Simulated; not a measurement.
System: C5H11O, charge 0, multiplicity 2. It need not be the lowest isomer of its formula. SMILES: CCC([O])CC
Coordinates optimised at B3LYP-D3(BJ)/def2-TZVP:
```
C
O 1 1.3652
H 1 1.1149 2 101.93
C 1 1.5389 3 107.26 2 118.73
H 4 1.0932 1 108.27 3 68.04
H 4 1.0940 5 106.64 1 -115.56
C 4 1.5230 5 110.50 6 -119.86
H 7 1.0899 4 110.69 5 -178.03
H 7 1.0910 8 108.26 4 121.97
H 7 1.0930 8 107.84 9 116.31
C 1 1.5389 3 107.26 2 -118.73
H 11 1.0932 1 108.27 3 -68.04
H 11 1.0940 12 106.64 1 115.56
C 11 1.5230 12 110.50 13 119.86
H 14 1.0899 11 110.69 12 178.03
H 14 1.0910 15 108.26 11 -121.97
H 14 1.0930 15 107.84 16 -116.31
```
Charge 0, spin multiplicity 2.


Property: enthalpy of formation at 298 K (from the atomisation energy, B3LYP-D3(BJ)/def2-TZVP harmonic zero-point and thermal terms from the program, and the atoms' enthalpies of formation in the G2/97 table; no spin-orbit terms, and no core term in the frozen-core levels), in eV. Cores are frozen in the correlated levels unless marked. UHF or UKS for open shells. Spin-orbit coupling is left out. Non-relativistic. The coupled-cluster limit lacks core correlation, which all-electron functionals hold. CBS marks a two-point X^-3 extrapolation of the correlation energy; Hartree-Fock from the larger set. The bracket is a focal-point correction in the basis named.

```
level                                                     program  enthalpy of formation at 298 K (eV)
-------------------------------------------------  --------------  -----------------------------------
HF/cc-pVQZ                                                unnamed                                16.09
PBE/def2-TZVPD                                            unnamed                                -2.08
B3LYP/def2-TZVPD                                          unnamed                                -0.50
BHLYP-D4/def2-TZVPD                               unnamed + dftd4                                 0.66
r2SCAN0/def2-TZVPD                                        unnamed                                -0.38
HSE06-D4/def2-TZVPD                               unnamed + dftd4                                -1.48
LC-wPBE-D4/def2-TZVPD                             unnamed + dftd4                                -1.28
B2GP-PLYP-D3(BJ)/def2-TZVPD                       unnamed + dftd3                                -0.05
B2GP-PLYP/def2-TZVPD                                      unnamed                                 0.13
B2PLYP-D4/def2-TZVPD                              unnamed + dftd4                                -0.24
RPA@PBE/cc-pVQZ                                           unnamed                                 2.63
MP2/cc-pVTZ                                               unnamed                                 0.13
SCS-MP2/cc-pVDZ                                           unnamed                                 3.59
CCSD/6-31G                                                unnamed                                 8.46
RI-MP2/CBS(cc-pVTZ,cc-pVQZ)+[CCSD(T)-MP2]/cc-pVTZ         unnamed                                -0.87
```
